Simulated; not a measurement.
System: 2H WSe₂. Method: r²SCAN+rVV10 (plane waves, PAW).

Rigid layers of the crystal as relaxed at this level are moved apart or together:

```tsv
run	k mesh	layer repeat (Å)	energy against free layers (meV/Å²)	gap on the mesh (eV)
1	12×12×4	6.18	-17.25	0.831
2	12×12×4	6.33	-21.11	0.956
3	12×12×4	6.48	-22.72	1.073
4	12×12×4	6.68	-22.72	1.218
5	12×12×4	6.98	-20.43	1.408
6	12×12×4	7.48	-15.14	1.610
7	12×12×2	8.48	-7.54	1.697
8	12×12×2	10.48	-2.41	1.702
```

The lowest energies of these points lie at layer repeats of 6.48 and 6.68 Å, equal to the digits shown, so the minimum of the curve lies between the two.

Spin–orbit coupling is not included.
